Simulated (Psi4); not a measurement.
**CH2BF (SMILES B[C]F): UHF/cc-pVTZ**

What is the energy change on altering one bond length of CH2BF at UHF/cc-pVTZ? 

The results are computed with Psi4 1.11.

2 further runs of the same task are left out: 2 set aside as unsound or not needed.

## Step 1: The system as given

The species is CH2BF (5 atoms), meant as a triplet with charge 0. As SMILES, `B[C]F`. The shape is that of a GFN2-xTB optimisation.

Bond lengths: B1–C2 1.475 Å, C2–F3 1.312 Å, B1–H4 1.167 Å, B1–H5 1.176 Å. Angles: B1–C2–F3 134.8°, C2–B1–H4 120.2°, C2–B1–H5 118.7°, H4–B1–H5 121.1°.

## Step 2: Energy and forces at UHF/cc-pVTZ

ch2bf.xyz

```xyz
5
CH2BF
B     -0.505570    -0.250120    -0.120900
C      0.899880     0.179790    -0.245440
F      1.716060     0.896670     0.490070
H     -0.994750    -0.904870    -0.953460
H     -1.115610     0.078530     0.829720
```

run.py

```python
import psi4

psi4.set_memory(1600000000)
psi4.set_num_threads(1)
psi4.core.set_output_file('run.log', False)

with open('ch2bf.xyz') as f:
    atoms = ''.join(f.readlines()[2:])
geom = psi4.geometry('0 3\n' + atoms + 'symmetry c1\nno_reorient\nno_com')

options = {'basis': 'cc-pVTZ', 'reference': 'uhf', 'puream': True, 'e_convergence': 1e-09, 'd_convergence': 1e-08, 'scf_type': 'pk', 'maxiter': 200}
psi4.set_options(options)

e, wfn = psi4.gradient('scf', molecule=geom, return_wfn=True)
print('gradient / Eh bohr^-1')
print(e.np.round(6))
print(f'energy = {wfn.energy():.10f} Eh')
```

Command:

```
$ python run.py
```

run.log:

```text
[...]
  Running in c1 symmetry.
[...]
  Nuclear repulsion =   52.288590755572180
[...]
  Multiplicity = 3
[...]
  Nalpha       = 12
  Nbeta        = 10
[...]
    Number of basis functions: 118
[...]
   @UHF iter   1:  -163.03059453954418   -9.27550e-01   2.42881e-03 DIIS/ADIIS
[...]
   @UHF iter  14:  -163.10466160687940   -6.28120e-12   6.21084e-09 DIIS
[...]
   @S^2 Observed:                2.011981495E+00
[...]
    Orbital Energies [Eh]
    ---------------------
    Alpha Occupied:
       1A    -26.350215     2A    -11.351119     3A     -7.613682
       4A     -1.677642     5A     -0.981883     6A     -0.794240
       7A     -0.750485     8A     -0.739187     9A     -0.615194
      10A     -0.535920    11A     -0.429227    12A     -0.418375
    Alpha Virtual:
      13A      0.101479    14A      0.170540    15A      0.219012
      16A      0.228186    17A      0.242986    18A      0.274623
      19A      0.319212    20A      0.358570    21A      0.447477
      22A      0.458339    23A      0.491840    24A      0.502406
      25A      0.545009    26A      0.571663    27A      0.654063
[...]
  @UHF Final Energy:  -163.10466160687940
   => Energetics <=
    Nuclear Repulsion Energy =             52.2885907555721801
    One-Electron Energy =                -327.5497562580314934
    Two-Electron Energy =                 112.1565038955799309
    Total Energy =                       -163.1046616068794037
  UHF NO Occupations:
  HONO-2 :   10  A 1.9961420
  HONO-1 :   11  A 1.0000000
[...]
 Multipole Moments:
 ------------------------------------------------------------------------------------
     Multipole            Electronic (a.u.)      Nuclear  (a.u.)        Total (a.u.)
 ------------------------------------------------------------------------------------
 L = 1.  Multiply by 2.5417464519 to convert [e a0] to [Debye]
 Dipole X            :        -30.8079302           30.6241646           -0.1837656
 Dipole Y            :        -13.4934841           13.3638219           -0.1296622
 Dipole Z            :         -4.2870890            4.1758223           -0.1112667
 Magnitude           :                                                    0.2509230
[...]
  -Total Gradient:
     Atom            X                  Y                   Z
    ------   -----------------  -----------------  -----------------
       1        0.018292854105    -0.000662610900    -0.012728359575
       2       -0.043600966658    -0.014366429756     0.002299222367
       3        0.019773732908     0.011774600425     0.008061380321
       4        0.001220996911     0.004698194895     0.007435621008
       5        0.004313382735    -0.001443754664    -0.005067864122
[...]
```

The script printed:

```text
Memory set to   1.490 GiB by Python driver.
  Threads set to 1 by Python driver.
gradient / Eh bohr^-1
[[ 0.018293 -0.000663 -0.012728]
 [-0.043601 -0.014366  0.002299]
 [ 0.019774  0.011775  0.008061]
 [ 0.001221  0.004698  0.007436]
 [ 0.004313 -0.001444 -0.005068]]
energy = -163.1046616069 Eh
```

Wall time 9.6 s (1 thread of AMD EPYC 9R45 (Zen 5), shared host); peak memory 0.59 GiB.

## Step 3: The distorted shape: the energy at UHF/cc-pVTZ

ch2bf.xyz

```xyz
5
CH2BF
B     -0.260991     0.077241     0.295362
C      1.144459     0.507151     0.170822
F      1.960639     1.224031     0.906332
H     -0.994750    -0.904870    -0.953460
H     -0.871031     0.405891     1.245982
```

run.py

```python
import psi4

psi4.set_memory('1600 MB')
psi4.set_num_threads(1)
psi4.set_output_file('ch2bf.out', False)

with open('ch2bf.xyz') as f:
    atoms = ''.join(f.readlines()[2:])
geom = psi4.geometry('0 3\n' + atoms + 'symmetry c1\nno_reorient\nno_com')

psi4.set_options({
    'basis': 'cc-pVTZ',
    'reference': 'uhf',
    'puream': True,
    'e_convergence': 1e-09,
    'd_convergence': 1e-08,
    'scf_type': 'pk',
    'maxiter': 200,
})

e, wfn = psi4.energy("scf", return_wfn=True)
psi4.oeprop(wfn, "LOWDIN_CHARGES", "QUADRUPOLE", "DIPOLE", title="SCF")
print('E =', round(e, 9))
```

Command:

```
$ python run.py
```

ch2bf.out:

```text
[...]
  Running in c1 symmetry.
[...]
  Nuclear repulsion =   51.057608209165586
[...]
  Multiplicity = 3
[...]
  Nalpha       = 12
  Nbeta        = 10
[...]
    Number of basis functions: 118
[...]
   @UHF iter   1:  -162.96505091475288   -1.00379e+00   2.19983e-03 ADIIS/DIIS
[...]
   @UHF iter  17:  -163.03497140642770   -7.56017e-12   6.50776e-09 DIIS
[...]
   @S^2 Observed:                2.016602356E+00
[...]
    Orbital Energies [Eh]
    ---------------------
    Alpha Occupied:
       1A    -26.363820     2A    -11.368043     3A     -7.676193
       4A     -1.690166     5A     -0.996552     6A     -0.804537
       7A     -0.762740     8A     -0.746381     9A     -0.619552
      10A     -0.470026    11A     -0.433231    12A     -0.411435
    Alpha Virtual:
      13A      0.092962    14A      0.127146    15A      0.171764
      16A      0.219071    17A      0.249545    18A      0.305900
      19A      0.306913    20A      0.355249    21A      0.437983
      22A      0.452046    23A      0.458993    24A      0.484166
      25A      0.523746    26A      0.546773    27A      0.617938
[...]
  @UHF Final Energy:  -163.03497140642770
   => Energetics <=
    Nuclear Repulsion Energy =             51.0576082091655863
    One-Electron Energy =                -324.8060549849320182
    Two-Electron Energy =                 110.7134753693387097
    Total Energy =                       -163.0349714064277009
  UHF NO Occupations:
  HONO-2 :   10  A 1.9948503
  HONO-1 :   11  A 1.0000000
[...]
 Multipole Moments:
 ------------------------------------------------------------------------------------
     Multipole            Electronic (a.u.)      Nuclear  (a.u.)        Total (a.u.)
 ------------------------------------------------------------------------------------
 L = 1.  Multiply by 2.5417464519 to convert [e a0] to [Debye]
 Dipole X            :        -40.3148605           40.3300984            0.0152379
 Dipole Y            :        -26.2596444           26.3548972            0.0952529
 Dipole Z            :        -20.5391193           20.6948670            0.1557477
 Magnitude           :                                                    0.1832011
 L = 2.  Multiply by 1.3450342976 to convert [e a0^2] to [Debye ang]
 Quadrupole XX       :       -174.2585782          159.0711905          -15.1873877
 Quadrupole XY       :        -92.3406434           91.1593117           -1.1813317
[...]
```

The script printed:

```text
Memory set to   1.490 GiB by Python driver.
  Threads set to 1 by Python driver.
E = -163.034971406
```

Run time: 4.2 s. Hardware: 1 thread of AMD EPYC 9R45 (Zen 5), shared host; peak memory 0.59 GiB.

## Step 4: What came out

At UHF/cc-pVTZ:

| quantity | value |
| --- | --- |
| first shape: total energy | -163.10466 Eh |
| first shape: dipole moment | 0.64 D |
| first shape: HOMO energy (highest over α and β) | -11.38 eV |
| first shape: LUMO energy (lowest over α and β) | 0.75 eV |
| first shape: ⟨S²⟩ | 2.012 |
| first shape: largest force on an atom | 2.364 eV/Å |
| distorted shape: total energy | -163.03497 Eh |
| distorted shape: dipole moment | 0.47 D |
| distorted shape: HOMO energy (highest over α and β) | -11.20 eV |
| distorted shape: LUMO energy (lowest over α and β) | 0.46 eV |
| distorted shape: ⟨S²⟩ | 2.017 |
| energy change with the B1–H4 bond stretched from 1.167 to 1.750 Å | 1.896 eV |

**Reading.** With the B1–H4 bond stretched from 1.167 to 1.750 Å the energy rises by 1.90 eV (44 kcal/mol). The first shape isn't relaxed at this level, so the change isn't measured from a minimum. The largest force (first shape) is 2.36 eV/Å: the shape isn't a stationary point for this species at this level.
